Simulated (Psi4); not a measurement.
**[B2H5]− (SMILES B[BH3-]) at BHLYP/def2-TZVP (DKH3)**

Aim: the electrostatic solvation energy at fixed shape (IEF-PCM, water) of [B2H5]− at BHLYP/def2-TZVP (DKH3), from 2 runs. 

The results are computed with Psi4 1.11.

## Step 1: The structure to begin with

[B2H5]− has 7 atoms, charge -1, and is taken as a singlet. SMILES: `B[BH3-]`. The shape is that of a GFN2-xTB optimisation.

Bond lengths: B1–B2 1.680 Å, B1–H3 1.204 Å, B1–H4 1.203 Å, B2–H5 1.241 Å, B2–H6 1.241 Å, B2–H7 1.240 Å. Angles: B1–B2–H5 110.6°, B1–B2–H6 110.4°, B1–B2–H7 115.9°, B2–B1–H3 126.5°, B2–B1–H4 123.5°, H5–B2–H6 105.3°, H5–B2–H7 107.0°, H6–B2–H7 107.0°, H3–B1–H4 110.0°.

## Step 2: Energy and one-electron properties at BHLYP/def2-TZVP (DKH3)

The input, job.dat:

```
memory 1600 MB

molecule {
  -1 1
  B      0.210010    -0.813600     0.474350
  B     -0.119910     0.613520    -0.349380
  H      1.262150    -1.128320     0.968990
  H     -0.606320    -1.678230     0.657480
  H     -0.531530     0.371570    -1.495060
  H     -1.042200     1.230100     0.207460
  H      0.827810     1.404960    -0.463840
  units angstrom
  symmetry c1
}

set {
  basis def2-TZVP
  scf_type direct
  relativistic dkh
  dkh_order 3
}

e, wfn = energy('bhhlyp', return_wfn=True)
oeprop(wfn, 'MAYER_INDICES', 'ESP_AT_NUCLEI', title='BHHLYP')
```

Run with:

```
$ psi4 -n 1 job.dat job.out
```

job.out:

```text
[...]
  Running in c1 symmetry.
[...]
  Nuclear repulsion =   26.045679649529131
[...]
  Multiplicity = 1
[...]
  Nalpha       = 8
  Nbeta        = 8
[...]
    Number of basis functions: 92
[...]
   @DF-RKS iter   1:   -52.41958035926940   -6.43086e-01   6.45603e-03 ADIIS/DIIS
[...]
   @RKS iter   9:   -52.67280504540949   -3.64033e-08   2.51378e-07 DIIS
[...]
    Orbital Energies [Eh]
    ---------------------
    Doubly Occupied:
       1A     -6.855566     2A     -6.767802     3A     -0.394310
       4A     -0.310485     5A     -0.201675     6A     -0.132704
       7A     -0.113204     8A     -0.099650
[...]
  @RKS Final Energy:   -52.67280504540949
   => Energetics <=
    Nuclear Repulsion Energy =             26.0456796495291307
    One-Electron Energy =                -123.8888717781375419
    Two-Electron Energy =                  50.4502066465234336
    DFT Exchange-Correlation Energy =      -5.2798195633245140
    Empirical Dispersion Energy =           0.0000000000000000
    VV10 Nonlocal Energy =                  0.0000000000000000
    Total Energy =                        -52.6728050454094898
[...]
 Multipole Moments:
 ------------------------------------------------------------------------------------
     Multipole            Electronic (a.u.)      Nuclear  (a.u.)        Total (a.u.)
 ------------------------------------------------------------------------------------
 L = 1.  Multiply by 2.5417464519 to convert [e a0] to [Debye]
 Dipole X            :          0.4386822           -0.2629686            0.1757136
 Dipole Y            :         -1.4192430            0.5839781           -0.8352649
 Dipole Z            :          0.8404257           -0.3647528            0.4756729
 Magnitude           :                                                    0.9771424
[...]
```

It took 4.8 s on 1 thread of Intel Xeon 6975P-C (Granite Rapids), shared host; peak memory 0.61 GiB.

## Step 3: Energy and one-electron properties at BHLYP/def2-TZVP (DKH3, IEF-PCM water)

The input, b2h5.in:

```
memory 1.6 GB

molecule molecule1 {
  -1 1
  B
  B 1 1.680491
  H 1 1.204457 2 126.49109
  H 1 1.203128 3 110.02386 2 -179.61591
  H 2 1.24119 1 110.61075 4 -57.55497
  H 2 1.241314 5 105.33694 1 -119.23939
  H 2 1.240021 5 107.0181 6 -113.63114
  symmetry c1
}

set {
  basis        def2-TZVP
  scf_type     direct
  relativistic dkh
  dkh_order    3
  pcm          true
}

pcm = {
  Units = Angstrom
  Medium {
    SolverType = IEFPCM
    Solvent = Water
  }
  Cavity {
    Type = GePol
    RadiiSet = UFF
    Scaling = False
    Area = 0.3
    Mode = Implicit
  }
}

E, wfn = energy("bhhlyp", return_wfn=True)
oeprop(wfn, "MAYER_INDICES", "ESP_AT_NUCLEI", title="BHHLYP")
```

Run with:

```
$ psi4 -n 1 b2h5.in b2h5.out
```

b2h5.out:

```text
[...]
  Running in c1 symmetry.
[...]
  Nuclear repulsion =   26.045678331793066
[...]
  Multiplicity = 1
[...]
  Nalpha       = 8
  Nbeta        = 8
[...]
    Number of basis functions: 92
[...]
   @DF-RKS iter   1:   -52.54026580782859   -7.61413e-01   6.21182e-03 ADIIS/DIIS
[...]
   @RKS iter   9:   -52.76971777884007   -3.51851e-08   2.49742e-07 DIIS
[...]
    Orbital Energies [Eh]
    ---------------------
    Doubly Occupied:
       1A     -7.034632     2A     -6.961433     3A     -0.580847
       4A     -0.497266     5A     -0.382086     6A     -0.329610
       7A     -0.308339     8A     -0.288667
[...]
  @RKS Final Energy:   -52.76971777884007
   => Energetics <=
    Nuclear Repulsion Energy =             26.0456783317930665
    One-Electron Energy =                -123.9932060263934517
    Two-Electron Energy =                  50.5645754596403663
    DFT Exchange-Correlation Energy =      -5.2881815100637155
    Empirical Dispersion Energy =           0.0000000000000000
    VV10 Nonlocal Energy =                  0.0000000000000000
    PCM Polarization Energy =              -0.0985840338163363
    Total Energy =                        -52.7697177788400680
[...]
 Multipole Moments:
 ------------------------------------------------------------------------------------
     Multipole            Electronic (a.u.)      Nuclear  (a.u.)        Total (a.u.)
 ------------------------------------------------------------------------------------
 L = 1.  Multiply by 2.5417464519 to convert [e a0] to [Debye]
 Dipole X            :         -0.0117178            0.0113483           -0.0003695
 Dipole Y            :          0.0999139           -0.1245612           -0.0246473
 Dipole Z            :         -2.0121618            0.7263489           -1.2858129
 Magnitude           :                                                    1.2860491
[...]
```

Run time: 6.3 s. Hardware: 1 thread of Intel Xeon 6975P-C (Granite Rapids), shared host; peak memory 0.61 GiB.

## Step 4: Summary of results

Level: BHLYP/def2-TZVP (DKH3).

| quantity | value |
| --- | --- |
| gas phase: total energy | -52.67281 Eh |
| gas phase: HOMO energy | -2.71 eV |
| gas phase: LUMO energy | 4.92 eV |
| gas phase: HOMO–LUMO gap (to an unbound level, set by the basis) | 7.63 eV |
| IEF-PCM, water: total energy | -52.76972 Eh |
| IEF-PCM, water: HOMO energy | -7.86 eV |
| IEF-PCM, water: LUMO energy | 0.31 eV |
| IEF-PCM, water: HOMO–LUMO gap (to an unbound level, set by the basis) | 8.16 eV |
| IEF-PCM, water: solvent term in the energy | -258.8 kJ/mol |
| energy change from gas to solvent at fixed shape | -2.637 eV |

The solvent model (IEF-PCM, water) lowers the energy by 2.64 eV (−61 kcal/mol) at the same shape. It holds the electrostatic part alone, without cavity or dispersion terms.
